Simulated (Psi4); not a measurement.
# MP3/6-311+G(d,p) run of C2H4F2 (1,1-difluoroethane)

What is the energy change on altering one bond length of C2H4F2 (1,1-difluoroethane) at MP3/6-311+G**? Input form: a Python script.

The results are computed with Psi4 1.11.

2 further runs of the same task are left out: 2 set aside as unsound or not needed.

## 1. Starting point

C2H4F2: 8 atoms, total charge 0, spin state singlet. SMILES: `CC(F)F`. Geometry: relaxed at PBE0-D4/def2-TZVP.

Bond lengths: C1–C2 1.497 Å, C2–F3 1.361 Å, C2–F4 1.361 Å, C1–H5 1.091 Å, C1–H6 1.091 Å, C1–H7 1.090 Å, C2–H8 1.095 Å. Some angles: C1–C2–F3 110.3°, C1–C2–F4 110.3°, F3–C2–F4 107.0°, C1–C2–H8 114.0°, F3–C2–H8 107.5°, F4–C2–H8 107.5°, C2–C1–H5 109.4°, C2–C1–H6 109.9°, C2–C1–H7 109.9°, H5–C1–H6 109.3°.

## 2. A single-point energy at MP3/6-311+G(d,p)

File calc.py:

```python
import psi4

psi4.set_memory('1600 MB')
psi4.set_num_threads(1)
psi4.core.set_output_file('c2h4f2.out', False)

molecule = psi4.geometry("""
0 1
C      0.003300     0.777600     0.023300
C     -0.052000    -0.718200    -0.008200
F      0.925500    -1.243400     0.779100
F      0.168200    -1.172100    -1.271900
H      0.981400     1.111900    -0.325400
H     -0.157200     1.132800     1.041800
H     -0.771000     1.190600    -0.624000
H     -1.006100    -1.136400     0.329500
symmetry c1
no_reorient
no_com
""")

psi4.set_options({
    'basis': '6-311+G**',
    'puream': True,
    'e_convergence': 1e-09,
    'd_convergence': 1e-08,
    'scf_type': 'pk',
    'num_frozen_docc': 4,
    'mp_type': 'conv',
})

result, w = psi4.energy("mp3", molecule=molecule, return_wfn=True)
print('E =', round(result, 9))
```

Started as:

```bash
python calc.py
```

c2h4f2.out:

```text
[...]
  Running in c1 symmetry.
[...]
  Nuclear repulsion =  132.710581920423635
[...]
  Multiplicity = 1
[...]
  Nalpha       = 17
  Nbeta        = 17
[...]
    Number of basis functions: 112
[...]
   @RHF iter   1:  -276.92673488899436   -5.66972e-01   4.12466e-03 ADIIS/DIIS
[...]
   @RHF iter  11:  -277.02958904760112   -3.06954e-12   3.30608e-09 DIIS
[...]
    Orbital Energies [Eh]
    ---------------------
    Doubly Occupied:
       1A    -26.306188     2A    -26.306148     3A    -11.408723
       4A    -11.244373     5A     -1.659472     6A     -1.596066
       7A     -1.055964     8A     -0.895816     9A     -0.778332
      10A     -0.757723    11A     -0.728807    12A     -0.664779
      13A     -0.627205    14A     -0.619190    15A     -0.572903
      16A     -0.565956    17A     -0.518956
[...]
  @RHF Final Energy:  -277.02958904760112
   => Energetics <=
    Nuclear Repulsion Energy =            132.7105819204236354
    One-Electron Energy =                -646.8671392092422820
    Two-Electron Energy =                 237.1269682412175541
    Total Energy =                       -277.0295890476011209
[...]
 Multipole Moments:
 ------------------------------------------------------------------------------------
     Multipole            Electronic (a.u.)      Nuclear  (a.u.)        Total (a.u.)
 ------------------------------------------------------------------------------------
 L = 1.  Multiply by 2.5417464519 to convert [e a0] to [Debye]
 Dipole X            :        -16.9322056           16.2482432           -0.6839624
 Dipole Y            :         36.8030916          -36.0639113            0.7391803
 Dipole Z            :          7.6912595           -7.4128287            0.2784308
 Magnitude           :                                                    1.0448520
[...]
	SCS-MP2 Total Energy (a.u.)        :  -277.72504378604725
	SOS-MP2 Total Energy (a.u.)        :  -277.71740199087935
[...]
	SOS-PI-MP2 Total Energy (a.u.)     :  -277.77031067882382
[...]
	MP2 Total Energy (a.u.)            :  -277.74032737638305
[...]
	SCS-MP3 Total Energy (a.u.)        :  -277.72850184393417
[...]
	MP3 Total Energy (a.u.)            :  -277.75415960793060
[...]
```

The script printed:

```text
E = -277.754159608
```

Run time: 15 s. Hardware: 1 thread of Intel Xeon Platinum 8488C (Sapphire Rapids), shared host; peak memory 1.4 GiB.

## 3. The distorted shape, same level

File calc.py:

```python
import psi4

psi4.set_memory(1600000000)
psi4.set_num_threads(1)
psi4.core.set_output_file('run.log', False)

molecule = psi4.geometry("""
0 1
C      0.480309     0.986682    -0.145536
C      0.425009    -0.509118    -0.177036
F      1.402509    -1.034318     0.610264
F      0.645209    -0.963018    -1.440736
H      1.458409     1.320982    -0.494236
H      0.319809     1.341882     0.872964
H     -0.293991     1.399682    -0.792836
H     -1.006100    -1.136400     0.329500
symmetry c1
""")

psi4.set_options({
    'basis': '6-311+G**',
    'puream': True,
    'e_convergence': 1e-09,
    'd_convergence': 1e-08,
    'scf_type': 'pk',
    'num_frozen_docc': 4,
    'mp_type': 'conv',
})

energy_value, wavefunction = psi4.energy("mp3", molecule=molecule, return_wfn=True)
print(f'mp3 energy: {energy_value:.10f} Eh')
for k, v in sorted(psi4.core.scalar_variables().items()):
    print(f'{k:45s} {v:18.10f}')
```

Started as:

```bash
python calc.py
```

run.log:

```text
[...]
  Running in c1 symmetry.
[...]
  Nuclear repulsion =  130.551355021501649
[...]
  Multiplicity = 1
[...]
  Nalpha       = 17
  Nbeta        = 17
[...]
    Number of basis functions: 112
[...]
   @RHF iter   1:  -276.82706638227887   -7.16518e-01   4.32461e-03 DIIS/ADIIS
[...]
   @RHF iter  11:  -276.94044556469908   -7.21911e-12   5.10337e-09 DIIS
[...]
    Orbital Energies [Eh]
    ---------------------
    Doubly Occupied:
       1A    -26.323420     2A    -26.323377     3A    -11.461195
       4A    -11.254664     5A     -1.672448     6A     -1.609671
       7A     -1.057103     8A     -0.884585     9A     -0.770442
      10A     -0.750021    11A     -0.740654    12A     -0.674070
      13A     -0.640582    14A     -0.611708    15A     -0.579661
      16A     -0.571099    17A     -0.443768
[...]
  @RHF Final Energy:  -276.94044556469908
   => Energetics <=
    Nuclear Repulsion Energy =            130.5513550215016494
    One-Electron Energy =                -642.2466663084985612
    Two-Electron Energy =                 234.7548657222978363
    Total Energy =                       -276.9404455646990755
[...]
 Multipole Moments:
 ------------------------------------------------------------------------------------
     Multipole            Electronic (a.u.)      Nuclear  (a.u.)        Total (a.u.)
 ------------------------------------------------------------------------------------
 L = 1.  Multiply by 2.5417464519 to convert [e a0] to [Debye]
 Dipole X            :          2.4749194           -2.9014130           -0.4264936
 Dipole Y            :         -4.6027693            5.4532016            0.8504323
 Dipole Z            :         -1.0737145            1.2609561            0.1872416
 Magnitude           :                                                    0.9696347
[...]
	SCS-MP2 Total Energy (a.u.)        :  -277.64891470745465
	SOS-MP2 Total Energy (a.u.)        :  -277.64162614535530
[...]
	SOS-PI-MP2 Total Energy (a.u.)     :  -277.69556311309810
[...]
	MP2 Total Energy (a.u.)            :  -277.66349183165329
[...]
	SCS-MP3 Total Energy (a.u.)        :  -277.65231522667756
[...]
	MP3 Total Energy (a.u.)            :  -277.67709390854492
[...]
```

Wall time 15 s (1 thread of Intel Xeon Platinum 8488C (Sapphire Rapids), shared host); peak memory 1.4 GiB.

## 4. Summary of results

At MP3/6-311+G**, 4 core orbitals frozen:

```
                                                         quantity          value
                                        first shape: total energy  -277.75416 Eh
                 first shape: HOMO energy (Hartree–Fock orbitals)      -14.12 eV
                 first shape: LUMO energy (Hartree–Fock orbitals)        1.88 eV
               first shape: HOMO–LUMO gap (Hartree–Fock orbitals)       16.00 eV
         first shape: correlation energy (4 core orbitals frozen)     -724.6 mEh
                                    distorted shape: total energy  -277.67709 Eh
             distorted shape: HOMO energy (Hartree–Fock orbitals)      -12.08 eV
             distorted shape: LUMO energy (Hartree–Fock orbitals)        1.95 eV
           distorted shape: HOMO–LUMO gap (Hartree–Fock orbitals)       14.03 eV
     distorted shape: correlation energy (4 core orbitals frozen)     -736.6 mEh
energy change with the C2–H8 bond stretched from 1.095 to 1.643 Å       2.097 eV
```

What this shows: With the C2–H8 bond stretched from 1.095 to 1.643 Å the energy rises by 2.10 eV (202 kJ/mol). The first shape isn't relaxed at this level, so the change isn't measured from a minimum.
